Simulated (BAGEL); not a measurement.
# HF/3-21G (density fitting with cc-pvqz-jkfit) run of C4H8O2 (1,4-dioxane)

What is the vertical ionisation energy of C4H8O2 (1,4-dioxane) at HF/3-21G (density fitting with cc-pvqz-jkfit)? 

The calculation is run with BAGEL 1.2.2.

### 1 Starting point

C4H8O2: 14 atoms, total charge 0, spin state singlet. As SMILES, `C1COCCO1`. Geometry: relaxed at PBE0-D4/def2-TZVP. The six-membered ring is boat-like, not the chair, which as a rule lies lower.

Bond lengths: C1–C2 1.509 Å, C2–O3 1.415 Å, O3–C4 1.415 Å, C4–C5 1.509 Å, C1–O6 1.415 Å, C5–O6 1.415 Å, C1–H7 1.099 Å, C1–H8 1.093 Å, C2–H9 1.099 Å, C2–H10 1.093 Å, C4–H11 1.093 Å, C4–H12 1.099 Å, C5–H13 1.099 Å, C5–H14 1.093 Å. Some angles: C1–C2–O3 111.8°, C2–C1–O6 111.8°, C2–O3–C4 113.2°, O3–C4–C5 111.8°, C4–C5–O6 111.8°, C1–O6–C5 113.2°, C1–C2–H9 109.6°, C1–C2–H10 110.1°, O3–C2–H9 110.2°, O3–C2–H10 107.4°.

### 2 A single-point energy at HF/3-21G (density fitting with cc-pvqz-jkfit)

Input file input.json:

```json
{ "bagel": [

{
  "title": "molecule",
  "basis": "3-21g",
  "df_basis": "cc-pvqz-jkfit",
  "angstrom": true,
  "geometry": [
    { "atom": "C", "xyz": [      -0.755110,       0.429840,       1.042560 ] },
    { "atom": "C", "xyz": [       0.745370,       0.276440,       1.099920 ] },
    { "atom": "O", "xyz": [       1.198590,      -0.767220,       0.258360 ] },
    { "atom": "C", "xyz": [       0.360900,      -0.984650,      -0.861440 ] },
    { "atom": "C", "xyz": [      -0.351150,       0.278370,      -1.281020 ] },
    { "atom": "O", "xyz": [      -1.198450,       0.767440,      -0.258360 ] },
    { "atom": "H", "xyz": [      -1.233510,      -0.501870,       1.375790 ] },
    { "atom": "H", "xyz": [      -1.077050,       1.229830,       1.714480 ] },
    { "atom": "H", "xyz": [       1.223490,       1.225060,       0.817880 ] },
    { "atom": "H", "xyz": [       1.059510,       0.033660,       2.118500 ] },
    { "atom": "H", "xyz": [       0.993260,      -1.347710,      -1.675930 ] },
    { "atom": "H", "xyz": [      -0.377950,      -1.766340,      -0.635500 ] },
    { "atom": "H", "xyz": [       0.387970,       1.043080,      -1.558370 ] },
    { "atom": "H", "xyz": [      -0.975870,       0.084070,      -2.156860 ] }
  ]
},

{
  "title": "hf"
},

{
  "title": "print",
  "file": "orbitals.molden",
  "orbitals": true
}

]}
```

The run is started by

```console
$ BAGEL_NUM_THREADS=1 BAGEL input.json > input.out
```

The log of the run:

```text
* using 1 threads per process

  ===============================================================
  ===============================================================

  *** Geometry ***

  { "atom" : "C", "xyz" : [     -1.426951,      0.812280,      1.970153 ] },
  { "atom" : "C", "xyz" : [      1.408545,      0.522396,      2.078548 ] },
  { "atom" : "O", "xyz" : [      2.265007,     -1.449836,      0.488230 ] },
  { "atom" : "C", "xyz" : [      0.682002,     -1.860719,     -1.627886 ] },
  { "atom" : "C", "xyz" : [     -0.663577,      0.526043,     -2.420777 ] },
  { "atom" : "O", "xyz" : [     -2.264742,      1.450251,     -0.488230 ] },
  { "atom" : "H", "xyz" : [     -2.330996,     -0.948397,      2.599866 ] },
  { "atom" : "H", "xyz" : [     -2.035330,      2.324042,      3.239898 ] },
  { "atom" : "H", "xyz" : [      2.312061,      2.315028,      1.545569 ] },
  { "atom" : "H", "xyz" : [      2.002184,      0.063608,      4.003385 ] },
  { "atom" : "H", "xyz" : [      1.876989,     -2.546803,     -3.167049 ] },
  { "atom" : "H", "xyz" : [     -0.714222,     -3.337899,     -1.200921 ] },
  { "atom" : "H", "xyz" : [      0.733157,      1.971136,     -2.944893 ] },
  { "atom" : "H", "xyz" : [     -1.844127,      0.158869,     -4.075875 ] },

  Number of auxiliary basis functions:     1044

  Since a DF basis is specified, we compute 2- and 3-index integrals:
    o Being stored without compression. Storage requirement is 0.041 GB

  Number of basis functions:       70
  Number of electrons      :       48

    * METHOD: MOLECULE                             1.41

  *** RHF ***

  === Nuclear Repulsion ===
   265.6810315094

      * DIIS with orbital gradients will be used.

  === RHF iteration (3-21g) ===
      0       -303.99058906          0.01745799           0.22
      1       -304.08869985          0.00918594           0.22
      2       -304.11506329          0.00177088           0.22
      3       -304.11649586          0.00021682           0.22
      4       -304.11652390          0.00006649           0.22
      5       -304.11652737          0.00001295           0.22
      6       -304.11652754          0.00000283           0.22
      7       -304.11652754          0.00000039           0.21
      8       -304.11652755          0.00000014           0.22
      9       -304.11652755          0.00000006           0.22
     10       -304.11652755          0.00000001           0.23
     11       -304.11652755          0.00000000           0.22
    * SCF iteration converged.

    * Permanent dipole moment:
           (    0.000149,     0.000253,     0.000023) a.u.

    * METHOD: HF                                   3.04

    * METHOD: PRINT                                0.01

  ===============================================================
```

Run time: 4.8 s. Hardware: 1 thread of Arm Neoverse V1, shared host; peak memory 0.19 GiB.

### 3 The doublet cation, same level

Input file job.json:

```json
{ "bagel" : [

{
  "title" : "molecule",
  "basis" : "3-21g",
  "df_basis" : "cc-pvqz-jkfit",
  "angstrom" : "true",
  "geometry" : [
    { "atom" : "C", "xyz" : [   -0.755110,    0.429840,    1.042560 ] },
    { "atom" : "C", "xyz" : [    0.745370,    0.276440,    1.099920 ] },
    { "atom" : "O", "xyz" : [    1.198590,   -0.767220,    0.258360 ] },
    { "atom" : "C", "xyz" : [    0.360900,   -0.984650,   -0.861440 ] },
    { "atom" : "C", "xyz" : [   -0.351150,    0.278370,   -1.281020 ] },
    { "atom" : "O", "xyz" : [   -1.198450,    0.767440,   -0.258360 ] },
    { "atom" : "H", "xyz" : [   -1.233510,   -0.501870,    1.375790 ] },
    { "atom" : "H", "xyz" : [   -1.077050,    1.229830,    1.714480 ] },
    { "atom" : "H", "xyz" : [    1.223490,    1.225060,    0.817880 ] },
    { "atom" : "H", "xyz" : [    1.059510,    0.033660,    2.118500 ] },
    { "atom" : "H", "xyz" : [    0.993260,   -1.347710,   -1.675930 ] },
    { "atom" : "H", "xyz" : [   -0.377950,   -1.766340,   -0.635500 ] },
    { "atom" : "H", "xyz" : [    0.387970,    1.043080,   -1.558370 ] },
    { "atom" : "H", "xyz" : [   -0.975870,    0.084070,   -2.156860 ] }
  ]
},
{
  "title" : "uhf",
  "charge" : 1,
  "nopen" : 1
},
{
  "title" : "print",
  "file" : "orbitals.molden",
  "orbitals" : "true"
}

]}
```

The run is started by

```console
$ BAGEL_NUM_THREADS=1 BAGEL job.json > job.out
```

The log of the run:

```text
* using 1 threads per process

  ===============================================================
  ===============================================================

  *** Geometry ***

  { "atom" : "C", "xyz" : [     -1.426951,      0.812280,      1.970153 ] },
  { "atom" : "C", "xyz" : [      1.408545,      0.522396,      2.078548 ] },
  { "atom" : "O", "xyz" : [      2.265007,     -1.449836,      0.488230 ] },
  { "atom" : "C", "xyz" : [      0.682002,     -1.860719,     -1.627886 ] },
  { "atom" : "C", "xyz" : [     -0.663577,      0.526043,     -2.420777 ] },
  { "atom" : "O", "xyz" : [     -2.264742,      1.450251,     -0.488230 ] },
  { "atom" : "H", "xyz" : [     -2.330996,     -0.948397,      2.599866 ] },
  { "atom" : "H", "xyz" : [     -2.035330,      2.324042,      3.239898 ] },
  { "atom" : "H", "xyz" : [      2.312061,      2.315028,      1.545569 ] },
  { "atom" : "H", "xyz" : [      2.002184,      0.063608,      4.003385 ] },
  { "atom" : "H", "xyz" : [      1.876989,     -2.546803,     -3.167049 ] },
  { "atom" : "H", "xyz" : [     -0.714222,     -3.337899,     -1.200921 ] },
  { "atom" : "H", "xyz" : [      0.733157,      1.971136,     -2.944893 ] },
  { "atom" : "H", "xyz" : [     -1.844127,      0.158869,     -4.075875 ] },

  Number of auxiliary basis functions:     1044

  Since a DF basis is specified, we compute 2- and 3-index integrals:
    o Being stored without compression. Storage requirement is 0.041 GB

  Number of basis functions:       70
  Number of electrons      :       48

    * METHOD: MOLECULE                             1.41

  *** Open-shell HF ***

  === Nuclear Repulsion ===
   265.6810315094

      * DIIS with orbital gradients will be used.

  === UHF iteration (3-21g) ===
      0       -303.62846389          0.03102012           0.45
      1       -303.72687012          0.01962707           0.42
      2       -303.74599100          0.01236075           0.43
      3       -303.75976777          0.00187333           0.44
      4       -303.76145013          0.00089098           0.43
      5       -303.76219638          0.00042831           0.43
      6       -303.76238670          0.00007577           0.43
      7       -303.76239411          0.00004169           0.44
      8       -303.76239753          0.00001409           0.44
      9       -303.76239776          0.00000839           0.44
[... 14 lines of this table left out ...]
     24       -303.76239788          0.00000004           0.42
     25       -303.76239788          0.00000002           0.43
     26       -303.76239788          0.00000002           0.44
     27       -303.76239788          0.00000001           0.44
    * SCF iteration converged.

    * S^2 (UHF) is 0.7708

    * Permanent dipole moment:
           (    0.000129,     0.000222,    -0.000022) a.u.

    * METHOD: UHF                                 12.59

    * METHOD: PRINT                                0.01

  ===============================================================
```

Run time: 14 s. Hardware: 1 thread of Arm Neoverse V1, shared host; peak memory 0.19 GiB.

### 4 Summary of results

At HF/3-21G (density fitting with cc-pvqz-jkfit):

```
                                          quantity          value
                      singlet C4H8O2: total energy  -304.11653 Eh
                     singlet C4H8O2: dipole moment         0.00 D
                       singlet C4H8O2: HOMO energy      -10.69 eV
                       singlet C4H8O2: LUMO energy        6.93 eV
                     singlet C4H8O2: HOMO–LUMO gap       17.62 eV
                      doublet cation: total energy  -303.76240 Eh
                              doublet cation: ⟨S²⟩          0.771
vertical ionisation energy (to the doublet cation)       9.636 eV
```

The vertical ionisation energy comes to 9.64 eV (222 kcal/mol). The negative HOMO energy of the first species, 10.69 eV, lies 1.05 eV above that difference.
